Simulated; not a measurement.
System: fluoroform, CHF₃, charge 0, multiplicity 1. 
Coordinates optimised at B3LYP-D3(BJ)/def2-TZVP:
SMILES: FC(F)F
```xyz
5

C      0.0005     0.0013     0.3394
H      0.0023     0.0053     1.4297
F      0.0060     1.2554    -0.1331
F      1.0843    -0.6338    -0.1277
F     -1.0909    -0.6231    -0.1243
```
Charge 0, spin multiplicity 1.

Basis-set convergence of Hartree-Fock and CCSD correlation energies (hartree) with the program. Valence correlation only, unless marked. Spin-orbit coupling is left out. No relativistic terms.

```csv
basis,functions,E(HF),"E(corr, CCSD)"
cc-pVDZ,-,-336.78852,-0.70450
cc-pVTZ,134,-336.90522,-0.91822
cc-pVQZ,250,-336.93258,-0.99413
```

Extrapolating the two largest sets (X = 3 and 4) as X^-3: E(corr) = (64·(-0.99413) - 27·(-0.91822))/37 = -1.0495 Eh, an estimate of the basis-set limit. The largest set recovers 94.7 % of it, the smallest 67.1 %.
